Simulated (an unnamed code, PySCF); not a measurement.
Molecule: boronic acid, sum formula H3BO2, charge 0, multiplicity 1. 
Coordinates optimised at B3LYP-D3(BJ)/def2-TZVP (unnamed code):
SMILES: OBO
```xyz
6

B     -0.0618     0.4717    -0.0887
O      1.1892     0.1032     0.2852
O     -1.0389    -0.4792    -0.1889
H     -0.2682     1.6242    -0.3195
H      1.2676    -0.8443     0.4518
H     -1.8927    -0.1309    -0.4590
```


Wanted: enthalpy of formation at 298 K (from the atomisation energy, B3LYP-D3(BJ)/def2-TZVP harmonic zero-point and thermal terms from the unnamed code, and the atoms' enthalpies of formation in the G2/97 table, which holds older values for B and Si; no spin-orbit terms, and no core term in the frozen-core levels), in kJ/mol. Cores are frozen in the correlated levels unless marked. Open shells are spin-unrestricted. Spin-orbit coupling is left out. No relativistic terms. The coupled-cluster limit lacks core correlation, which all-electron functionals hold. CBS(X,Y): correlation extrapolated as X^-3; Hartree-Fock from the larger set.

| level | program | enthalpy of formation at 298 K (kJ/mol) |
|---|---|---|
| HF-D4/def2-TZVPD | PySCF + dftd4 | 5.5 |
| PBE-D3(BJ)/def2-TZVPD | unnamed code + dftd3 | -682.4 |

Problem. What does CCSD(T)/CBS(cc-pVTZ,cc-pVQZ) (unnamed code) give?

Solution. -640.7 kJ/mol, so PBE-D3(BJ)/def2-TZVPD differs from it by -41.7 kJ/mol.
